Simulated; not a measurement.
**F2: interaction energy of a dimer with the counterpoise correction**

Computed with an electronic-structure code, driven from Python. Level of theory: B3LYP/def2-SVPD.

**1. The system**


The script holds or builds the structure itself.

**2. The script**

run_dimer.py

```python
# -*- coding: utf-8 -*-
import dft as az

FIRST = [
    ('F', (-0.596, 0.2168, -0.3011)),
    ('F', (0.596, -0.2168, 0.3011)),
]
SECOND = [
    ('F', (2.4857, 1.2919, -2.0087)),
    ('F', (1.0823, 1.3096, -2.0536)),
]

def energy(atoms, ghosts=()):
    molecule = az.Crystal.molecule()
    for symbol, xyz in atoms:
        molecule = molecule.atom(symbol, xyz)
    calc = (
        molecule.calculation()
        .basis(gaussian='def2-SVPD')
        .functional('b3lyp')
    )
    deck = calc.input()
    if ghosts:
        deck = deck.set(az.key.basis.gaussian.ghost_atoms, [{'symbol': s, 'position_ang': list(xyz)} for s, xyz in ghosts])
    return az.Session.from_dict(deck).plan().execute().report['free_energy_ev']

both = energy(FIRST + SECOND)
alone = energy(FIRST) + energy(SECOND)
ghosted = energy(FIRST, SECOND) + energy(SECOND, FIRST)
print(f'dimer {both:.6f} eV')
print(f'interaction, uncorrected   {(both - alone):8.3f} eV')
print(f'interaction, counterpoise  {(both - ghosted):8.3f} eV')
print(f'basis-set superposition    {(alone - ghosted):8.3f} eV')
```

**3. The calls as engine input**

The package turns the script's settings into the engine's input (first run):

```yaml
crystal:
  periodic: [false, false, false]
  atoms:
    - { symbol: F, position_ang: [-0.596, 0.2168, -0.3011] }
    - { symbol: F, position_ang: [0.596, -0.2168, 0.3011] }
    - { symbol: F, position_ang: [2.4857, 1.2919, -2.0087] }
    - { symbol: F, position_ang: [1.0823, 1.3096, -2.0536] }
basis:
  gaussian:
    orbitals: def2-SVPD
hamiltonian:
  xc: b3lyp
```

**4. Launch**

On the command line:

```bash
> python run_dimer.py
```

What time and memory should one allow on 1 thread of Intel Xeon 6975P-C (Granite Rapids), shared host?

About 2.6 s, with a peak of 0.2 GiB.
